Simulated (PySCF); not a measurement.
# FCI/STO-3G run of CHF2 (SMILES F[CH]F)

What is the vertical ionisation energy of CHF2 at FCI/STO-3G? The job is set up through a Python script.

The calculation is run with PySCF 2.14.0.

4 further runs of the same task are left out: 4 set aside as unsound or not needed.

## Step 1: The structure to begin with

The species is CHF2 (4 atoms), meant as a doublet with charge 0. As SMILES, `F[CH]F`. The shape is that of a PBE0-D4/def2-TZVP optimisation.

Bond lengths: F1–C2 1.321 Å, C2–F3 1.321 Å, C2–H4 1.090 Å. Angles: F1–C2–F3 111.3°, F1–C2–H4 114.3°, F3–C2–H4 114.3°.

## Step 2: The energy at FCI/STO-3G

File input.xyz:

```xyz
4
CHF2
F     -1.208200     0.264600    -0.141700
C      0.038600     0.063400     0.244400
F      0.433100    -1.166800    -0.029600
H      0.736500     0.838700    -0.073100
```

File run.py:

```python
from pyscf import gto, mcscf

molecule = gto.M(
    atom='input.xyz',
    charge=0,
    spin=1,
    basis='sto-3g',
    max_memory=1860,
    verbose=3,
)

mf = molecule.ROHF()
mf.conv_tol = 1e-10
mf.kernel()
if not mf.converged:
    mf = mf.newton().run(mf.mo_coeff, mf.mo_occ)

cas = mcscf.CASCI(mf, mf.mo_coeff.shape[-1] - 3, (molecule.nelec[0] - 3, molecule.nelec[1] - 3))  # full CI above the frozen core
cas.fix_spin_(ss=0.75)
cas.kernel()
etot = cas.e_tot
print('Final energy', etot)
```

Run with:

```bash
$ OMP_NUM_THREADS=1 python run.py
```

Log:

```text
converged SCF energy = -234.000001375158
CASCI E = -234.099516974051  E(CI) = -92.7321551312147  S^2 = 0.7500000
Final energy -234.09951697405117
```

Run time: 1.6 s. Hardware: 1 thread of AMD EPYC 9R45 (Zen 5), shared host; peak memory 0.16 GiB.

## Step 3: The singlet cation at the same level

File input.py:

```python
from pyscf import gto, mcscf
from pyscf import fci

system = gto.Mole()
system.atom = 'F -1.208200 0.264600 -0.141700; C 0.038600 0.063400 0.244400; F 0.433100 -1.166800 -0.029600; H 0.736500 0.838700 -0.073100'
system.max_memory = 1860
system.basis = 'sto-3g'
system.charge = 1
system.verbose = 4
system.build()

mf = system.RHF()
mf.conv_tol = 1e-10
mf.kernel()
if not mf.converged:
    mf = mf.newton().run(mf.mo_coeff, mf.mo_occ)

cas = mcscf.CASCI(mf, mf.mo_coeff.shape[-1] - 3, (system.nelec[0] - 3, system.nelec[1] - 3))  # full CI above the frozen core
cas.fcisolver = fci.direct_spin0.FCI(system)  # even spin states alone
cas.kernel()
print('<S^2> = %.4f' % cas.fcisolver.spin_square(cas.ci, cas.ncas, cas.nelecas)[0])
e_final = cas.e_tot
print('Final energy', e_final)
```

Run with:

```bash
$ OMP_NUM_THREADS=1 python input.py
```

Log:

```text
PySCF version 2.14.0

[INPUT] num. atoms = 4
[INPUT] num. electrons = 24
[INPUT] charge = 1
[INPUT] spin (= nelec alpha-beta = 2S) = 0
[INPUT] symmetry False subgroup None
[INPUT] Mole.unit = angstrom
[INPUT] Symbol           X                Y                Z      unit          X                Y                Z       unit  Magmom
[INPUT]  1 F     -1.208200000000   0.264600000000  -0.141700000000 AA   -2.283167103700   0.500021532560  -0.267774191851 Bohr   0.0
[INPUT]  2 C      0.038600000000   0.063400000000   0.244400000000 AA    0.072943428408   0.119808636297   0.461849064844 Bohr   0.0
[INPUT]  3 F      0.433100000000  -1.166800000000  -0.029600000000 AA    0.818440384549  -2.204932442143  -0.055935893287 Bohr   0.0
[INPUT]  4 H      0.736500000000   0.838700000000  -0.073100000000 AA    1.391783290742   1.584913300673  -0.138138979706 Bohr   0.0

nuclear repulsion = 70.5382683671803
number of shells = 10
number of NR pGTOs = 48
number of NR cGTOs = 16
basis = sto-3g
ecp = {}

******** <class 'pyscf.scf.hf.RHF'> ********
method = RHF
initial guess = minao
damping factor = 0
level_shift factor = 0
DIIS = <class 'pyscf.scf.diis.CDIIS'>
diis_start_cycle = 1
diis_space = 8
diis_damp = 0
SCF conv_tol = 1e-10
SCF conv_tol_grad = None
SCF max_cycles = 50
direct_scf = True
direct_scf_tol = 1e-13
Set gradient conv threshold to 1e-05
Initial guess from minao.
init E= -234.212130224659
  HOMO = -0.478926578274521  LUMO = -0.00868340442091187  gap/eV = 12.79597
cycle= 1 E= -233.510178957824  delta_E= 0.702  |g|= 0.738  |ddm|= 2.41
  HOMO = -0.78012727518552  LUMO = -0.358846721506507  gap/eV = 11.46363
cycle= 2 E= -233.668028831824  delta_E= -0.158  |g|= 0.396  |ddm|= 1.35
  HOMO = -0.871190666158288  LUMO = -0.267458391146187  gap/eV = 16.42839
cycle= 3 E= -233.714603348115  delta_E= -0.0466  |g|= 0.0397  |ddm|= 0.43
  HOMO = -0.873110433614273  LUMO = -0.249502342000471  gap/eV = 16.96924
cycle= 4 E= -233.715910660165  delta_E= -0.00131  |g|= 0.0112  |ddm|= 0.106
  HOMO = -0.872089164597733  LUMO = -0.253491689492211  gap/eV = 16.83289
cycle= 5 E= -233.716054194952  delta_E= -0.000144  |g|= 0.00507  |ddm|= 0.0316
  HOMO = -0.871891745975814  LUMO = -0.252792937376742  gap/eV = 16.84654
cycle= 6 E= -233.716088957291  delta_E= -3.48e-05  |g|= 0.000921  |ddm|= 0.0212
  HOMO = -0.871635725684056  LUMO = -0.252865380189058  gap/eV = 16.83760
cycle= 7 E= -233.716090308825  delta_E= -1.35e-06  |g|= 0.000274  |ddm|= 0.00427
  HOMO = -0.871678888385932  LUMO = -0.252841654103937  gap/eV = 16.83942
cycle= 8 E= -233.716090430138  delta_E= -1.21e-07  |g|= 4.36e-05  |ddm|= 0.00139
  HOMO = -0.871679286097375  LUMO = -0.252834865100126  gap/eV = 16.83961
cycle= 9 E= -233.716090432263  delta_E= -2.12e-09  |g|= 1.06e-05  |ddm|= 0.000171
  HOMO = -0.871680551210688  LUMO = -0.25283432839  gap/eV = 16.83966
cycle= 10 E= -233.716090432357  delta_E= -9.47e-11  |g|= 3.77e-06  |ddm|= 2.89e-05
  HOMO = -0.871680797982219  LUMO = -0.252834147331394  gap/eV = 16.83968
Extra cycle  E= -233.716090432366  delta_E= -8.75e-12  |g|= 1.81e-06  |ddm|= 6.89e-06
converged SCF energy = -233.716090432366

******** <class 'pyscf.mcscf.casci.CASCI'> ********
CAS (9e+9e, 13o), ncore = 3, nvir = 0
natorb = False
canonicalization = True
sorting_mo_energy = False
******** <class 'pyscf.fci.direct_spin0.FCISolver'> ********
max. cycles = 100
conv_tol = 1e-10
davidson only = False
linear dependence = 1e-14
level shift = 0.001
max iter space = 12
nroots = 1
pspace_size = 400
spin = None
Density matrix diagonal elements [1.99508889 1.99530365 1.98078071 1.98075658 1.96962949 1.93327869
 1.9779896  1.94758311 1.9736447  0.12846777 0.04481605 0.04983409
 0.02282668]
CASCI converged
CASCI E = -233.883633988108  E(CI) = -92.5154603958531  S^2 = 0.0000000
<S^2> = 0.0000
Final energy -233.88363398810793
```

Run time: 3 s. Hardware: 1 thread of AMD EPYC 9R45 (Zen 5), shared host; peak memory 0.23 GiB.

## Step 4: Outcome

Level: FCI/STO-3G, 3 core orbitals frozen.

| quantity | value |
| --- | --- |
| doublet CHF2: total energy | -234.09952 Eh |
| doublet CHF2: dipole moment (Hartree–Fock density) | 0.91 D |
| doublet CHF2: correlation energy (3 core orbitals frozen) | -99.5 mEh |
| singlet cation: total energy | -233.88363 Eh |
| singlet cation: HOMO energy (Hartree–Fock orbitals) | -23.72 eV |
| singlet cation: LUMO energy (Hartree–Fock orbitals) | -6.88 eV |
| singlet cation: HOMO–LUMO gap (Hartree–Fock orbitals) | 16.84 eV |
| singlet cation: correlation energy (3 core orbitals frozen) | -167.5 mEh |
| vertical ionisation energy (to the singlet cation) | 5.874 eV |

**Reading.** The vertical ionisation energy comes to 5.87 eV (135 kcal/mol). In a minimal basis such a difference can be off by several eV, whatever the method.
